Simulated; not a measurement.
CsCl-type TlCl, treated with HSE06 (PAW).

Run with plane-wave cutoff 520 eV, 6×6×6 k mesh, finite displacements, scalar-relativistic PAW data made under PBE.

Cell (relaxed at this level):

```yaml
crystal:
  lattice:
    - [3.88337, 0.00000, 0.00000]
    - [0.00000, 3.88337, 0.00000]
    - [0.00000, 0.00000, 3.88337]
  atoms:
    - { symbol: Tl, position: [0.00000, 0.00000, 0.00000] }
    - { symbol: Cl, position: [0.50000, 0.50000, 0.50000] }
```

Question: What does this level give for the TO(Γ) frequency?

Answer: 
* **TO(Γ) frequency**: 21 cm⁻¹

Note: the run finds imaginary modes at the zone boundary (X and M, up to 17i cm⁻¹), so at this level the structure is unstable to distortions that enlarge the cell, though not to any within the cell shown.

Spin–orbit coupling is not included; it can shift volumes and moduli of such heavy elements.
